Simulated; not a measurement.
One composition, many first guesses: [ammonia]+. Multiplicity 2 throughout.

Atoms are numbered as in this geometry, which each start damages in one way:

```xyz
4

N      0.0009    -0.0039     0.2759
H     -0.5812    -0.7424    -0.1005
H     -0.3539     0.8761    -0.0785
H      0.9342    -0.1299    -0.0969
```
Charge +1, spin multiplicity 2.

Level of theory: frozen-core MP2/def2-TZVP, unrestricted as run.

```
                            start  first stationary point  final structure  point group  ΔE (kcal/mol)
-  ------------------------------  ----------------------  ---------------  -----------  -------------
A  all coordinates scaled by 1.25                 minimum       same bonds          D3h            0.0
B   bond N1-H2 stretched by 0.9 A                 minimum       same bonds          D3h            0.0
C   bond N1-H3 stretched by 0.9 A                 minimum       same bonds          D3h            0.0
D  all coordinates scaled by 0.88                 minimum       same bonds          D3h            0.0
```

ΔE is the electronic energy of the final structure above the lowest one found. Bonds are judged by distance (1.2 times the sum of covalent radii, 1.32 for bridging hydrogen, 1.5 where pieces are held stiffly; atoms across a flat four-ring of two O, N, S or halogen bridges, and doubly bridged s-block atoms, are not joined). A few starts can't show that the lowest structure is among them.
